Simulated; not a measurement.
MgSiN2 (Pna2₁, No. 33)

The numbers are results of r²SCAN+rVV10 (plane waves, PAW), not measurements.

Run with plane-wave cutoff 560 eV, 6×6×8 k mesh (along the axes of the cell as run), Fermi–Dirac smearing 0.01 eV, scalar-relativistic PAW data made under PBE.

Cell (relaxed at this level):

```yaml
crystal:
  lattice:
    - [5.26305, 0.00000, 0.00000]
    - [0.00000, 6.44679, 0.00000]
    - [0.00000, 0.00000, 4.97646]
  atoms:
    - { symbol: Si, position: [0.57029, 0.37455, 0.99966] }
    - { symbol: Si, position: [0.42971, 0.62545, 0.49966] }
    - { symbol: Si, position: [0.92971, 0.87455, 0.49966] }
    - { symbol: Si, position: [0.07029, 0.12545, 0.99966] }
    - { symbol: Mg, position: [0.58426, 0.87721, 0.98731] }
    - { symbol: Mg, position: [0.41574, 0.12279, 0.48731] }
    - { symbol: Mg, position: [0.91574, 0.37721, 0.48731] }
    - { symbol: Mg, position: [0.08426, 0.62279, 0.98731] }
    - { symbol: N, position: [0.60900, 0.84451, 0.40995] }
    - { symbol: N, position: [0.39100, 0.15549, 0.90995] }
    - { symbol: N, position: [0.89100, 0.34451, 0.90995] }
    - { symbol: N, position: [0.10900, 0.65549, 0.40995] }
    - { symbol: N, position: [0.54857, 0.40450, 0.34708] }
    - { symbol: N, position: [0.45143, 0.59550, 0.84708] }
    - { symbol: N, position: [0.95143, 0.90450, 0.84708] }
    - { symbol: N, position: [0.04857, 0.09550, 0.34708] }
```

| Quantity | Result |
|---|---|
| band gap | 4.75 eV (indirect) |
| smallest direct gap on the k points sampled | 5.18 eV |

It cost very roughly 7 core-minutes of CPU time.

The program is a first-principles code.
